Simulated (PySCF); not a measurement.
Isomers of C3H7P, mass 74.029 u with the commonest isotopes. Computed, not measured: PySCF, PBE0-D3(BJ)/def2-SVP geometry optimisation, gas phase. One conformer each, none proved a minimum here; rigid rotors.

Question: Order these by out-of-plane moment Σ m c² = (Ia + Ib − Ic)/2, smallest first.
A. `[H]/[P:4]=[CH:3]\[CH2:2][CH3:1]` with C1–C2–C3–P4 119°
B. `[CH2:1]=[CH:2][PH:3][CH3:4]` with C1–C2–P3–C4 118°
C. `CP1CC1`

Answer: B (10.66 u·Å²), A (11.57 u·Å²), C (21.46 u·Å²).

Question: Order these by rotational constant C, largest first.
A. `[H]/[P:4]=[CH:3]\[CH2:2][CH3:1]` with C1–C2–C3–P4 119°
B. `[CH2:1]=[CH:2][PH:3][CH3:4]` with C1–C2–P3–C4 118°
C. `CP1CC1`

Answer: C (4560 MHz), B (3043 MHz), A (2534 MHz).

Question: Order these by radius of gyration √(Σ m r²/M), largest first.
A. `CP1CC1`
B. `[H]/[P:4]=[CH:3]\[CH2:2][CH3:1]` with C1–C2–C3–P4 119°
C. `[CH2:1]=[CH:2][PH:3][CH3:4]` with C1–C2–P3–C4 118°

Answer: B (1.688 Å), C (1.545 Å), A (1.337 Å).

| SMILES | point group | Ia (u·Å²) | Ib (u·Å²) | Ic (u·Å²) | κ | μa (D) | μb (D) | μc (D) |
| --- | --- | --- | --- | --- | --- | --- | --- | --- |
| C=CPC | C1 | 38.37 | 149.02 | 166.07 | -0.93 | 0.01 | 1.10 | 0.44 |
| [H]/P=C\CC | C1 | 24.40 | 198.19 | 199.45 | -1.00 | 1.66 | 0.40 | 0.01 |
| CP1CC1 | – | 48.37 | 105.39 | 110.83 | -0.92 | 0.02 | 1.27 | 0.02 |

Timing: 3 timed runs behind this (PBE0-D3(BJ)/def2-SVP geometry optimisation; inputs of 11 atoms) needed 12 to 22 s of wall time each, on one thread of various Arm Neoverse processors. The hosts were shared, so the times are rough.
